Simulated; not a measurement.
`FC1(Cl)CO1`, charge 0, multiplicity 1.

Question: Give a relaxed structure at PBE0-D4/def2-TZVP. (Best estimate.)

Answer: Computed: 
Z-matrix (Å, degrees):
```
C
Cl 1 1.745
C 1 1.446 2 122.8
F 1 1.338 2 110.0 3 151.1
O 1 1.356 2 117.8 3 -73.5
H 3 1.085 1 118.6 2 151.9
H 3 1.085 1 119.8 2 -5.4
```

Wall time of a run on this molecule: PBE0-D4/def2-TZVP vibrational analysis, 2 min. It ran on 2 threads of Arm Neoverse V1. Shared host; development build.
